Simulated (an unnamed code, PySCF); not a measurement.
Gas-phase enthalpy of formation at 298 K, by the atomisation route, of O=BOB=O (SMILES; B2O3). Geometries: B3LYP-D3(BJ)/def2-TZVP minima from the unnamed code, one conformer each, not searched for the lowest. Valence correlation only, unless marked. Open shells are spin-unrestricted. No spin-orbit coupling. Non-relativistic. CBS(X,Y): correlation extrapolated as X^-3; Hartree-Fock from the larger set. [CCSD(T)-MP2]/basis is that difference in the basis named. Thermal terms are rigid-rotor harmonic-oscillator values from B3LYP-D3(BJ) frequencies (PySCF) at 298.15 K and 1 atm. 1 Eh = 627.5095 kcal/mol.

```csv
species,count,"E, RI-MP2/CBS(aug-cc-pVTZ,aug-cc-pVQZ)+[CCSD(T)-MP2]/aug-cc-pVTZ (unnamed code) (Eh)","E, PBE/def2-TZVPD (unnamed code) (Eh)",measured ΔHf at 0 K (kcal/mol),H(298) - H(0) of the element (kcal/mol)
O=BOB=O,1,-275.26839,-275.34468,-,-
B atom,2,-24.60417,-24.61015,136.20,0.29
O atom,3,-75.00563,-75.01069,58.99,1.04
```

Molecule: zero-point energy 11.89, H(298) - H(0) 3.49 kcal/mol. The route leaves out scalar relativity and anharmonic zero-point terms, the atoms' spin-orbit terms, and in the frozen-core level the core correlation. Atomic data: G2/97 table in ASE, which holds older values for B and Si.

**Question.** Work out De, D0 and ΔHf at 0 and 298 K at both levels, and their errors against the measured value.

**Answer.** 
The atoms' values sum to 449.37 (0 K) and 3.70 (thermal), in kcal/mol.
- RI-MP2/CBS(aug-cc-pVTZ,aug-cc-pVQZ)+[CCSD(T)-MP2]/aug-cc-pVTZ: De = 654.59; D0 = 654.59 - 11.89 = 642.70; ΔHf(0 K) = 449.37 - 642.70 = -193.33; ΔHf(298 K) = -193.33 + 3.49 - 3.70 = -193.54; error +8.2.
- PBE/def2-TZVPD: De = 685.43; D0 = 685.43 - 11.89 = 673.54; ΔHf(0 K) = 449.37 - 673.54 = -224.17; ΔHf(298 K) = -224.17 + 3.49 - 3.70 = -224.38; error -22.7.
Measured: -201.7 kcal/mol (CRC Handbook, as tabulated in the package chemicals). This is an older compilation, not checked against later work.
